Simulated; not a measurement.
The input, for the program:

```yaml
crystal:
  periodic: [false, false, false]
  atoms:
    - {symbol: Cu, position_ang: [0.000000, 0.000000, 3.048833]}
    - {symbol: N, position_ang: [0.000000, 0.000000, -0.980167]}
    - {symbol: N, position_ang: [0.000000, 0.000000, -2.068667]}
basis:
  gaussian: {orbitals: def2-SVP}
total_charge: 1
magnetization: {spin_polarized: true, initial_magnetization: 2}
correlation: {method: ccsd_t, electrons: outside_noble_gas}
```

```sh
$ dft run in.yaml --threads 1 --pin off --events-out ev --progress --plain --max-ram 4096MiB --backend cpu
```

(1) Roughly how long does this take on 1 thread of AMD EPYC 7R13, shared host, and how much host memory?

```
631 factors; integrals over basis functions are off by at most 1.1e-3 eV
mean field evaluation 1: about -47526.6668 eV, gradient 5.7e1 eV
mean field evaluation 2: about -47526.8403 eV, gradient 5.7e1 eV
mean field evaluation 4: about -47534.5806 eV, gradient 2.6e1 eV
mean field evaluation 8: about -47537.2349 eV, gradient 9.2e-1 eV
mean field evaluation 16: about -47545.4566 eV, gradient 2.6e-2 eV
mean field evaluation 32: about -47537.3800 eV, gradient 2.0e0 eV
mean field evaluation 64: about -47545.4589 eV, gradient 1.2e0 eV
mean field evaluation 96: about -47545.4637 eV, gradient 3.1e-2 eV
mean field evaluation 128: about -47545.4648 eV, gradient 6.5e-2 eV
mean field evaluation 160: about -47545.4649 eV, gradient 1.4e-2 eV
...
mean field evaluation 608: about -47538.5687 eV, gradient 2.9e-4 eV
mean field evaluation 640: about -47538.5638 eV, gradient 2.1e-3 eV
mean field evaluation 672: about -47538.5664 eV, gradient 1.6e-3 eV
mean field evaluation 704: about -47538.5576 eV, gradient 2.6e-3 eV
mean field evaluation 736: about -47537.4048 eV, gradient 6.1e-4 eV
mean field evaluation 768: about -47545.4640 eV, gradient 5.7e-2 eV
mean field evaluation 800: about -47540.1617 eV, gradient 2.0e-3 eV
mean field evaluation 832: about -47545.4640 eV, gradient 1.3e-2 eV
mean field evaluation 864: about -47540.1119 eV, gradient 2.3e-1 eV
mean field -47545.46562208 eV, -1747.2636341372 hartree, gradient 3.2e-9 eV, S^2 2.000527; 14 other end points of the search recorded, 0 dependent functions left out
determinant -47545.46562208 eV, -1747.2636341372 hartree, with singles and doubles -47558.62320829 eV, -1747.7471665119 hartree
determinant -47545.46402820 eV, -1747.2635755634 hartree, with singles and doubles -47558.62102568 eV, -1747.7470863026 hartree
determinant -47545.46053590 eV, -1747.2634472237 hartree, with singles and doubles -47558.61702570 eV, -1747.7469393059 hartree
determinant -47545.46562208 eV, -1747.2636341372 hartree, with singles and doubles -47558.62311833 eV, -1747.7471632061 hartree
determinant -47545.46402820 eV, -1747.2635755634 hartree, with singles and doubles -47558.62092445 eV, -1747.7470825823 hartree
determinant -47545.46053590 eV, -1747.2634472237 hartree, with singles and doubles -47558.61692403 eV, -1747.7469355699 hartree
11 core orbitals not correlated: weight in the atoms' cores, before any rotation towards them, 1.000 or more for the frozen orbitals, at most 0.000 for the correlated occupied ones
reference -47545.46562208 eV, -1747.2636341372 hartree; 11, 9 occupied and 37, 39 virtual orbitals, 631 factors
second order -13.26143056 eV of doubles, -0.00000000 eV of singles
cycle   1  -13.15748695 eV  change    9.3e-6 eV  update   3.4e-6
perturbative correction -0.48090726 eV, -0.0176730157 hartree
Total energy: -47559.10401629 eV, -1747.7648358800 hartree
```

## Answers

(1) 21 s wall and 0.23 GiB.
